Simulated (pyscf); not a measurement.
Single points on ωB97X-D3(BJ)/def2-SVP structures (PySCF, gas phase).

Q: `[O]=[Ta]([F])([F])[F]` + `[H][H]` -> `[OH][TaH]([F])([F])[F]`
Surface: singlet. Broken: H–H. Formed: H–O, H–Ta. Give ΔE‡ and ΔE from PBE0-D3(BJ)/def2-TZVP, relative to the separated reactants.

A: ΔE‡ = 24.6 kcal/mol, ΔE = -0.5 kcal/mol. ωB97M-D3(BJ)/def2-TZVP gives 27.7 kcal/mol and -0.1 kcal/mol. Zero-point energy shifts the barrier by +2.7 kcal/mol. It is an addition of H–H across the Ta=O bond, with an imaginary mode of 1460i cm⁻¹. At the saddle the H that moves to O is also in short contact with Ta, which neither side keeps. This is the saddle that the search found; another between the same sides may lie lower. Elements past Kr carry the def2 core potentials, without spin-orbit coupling.
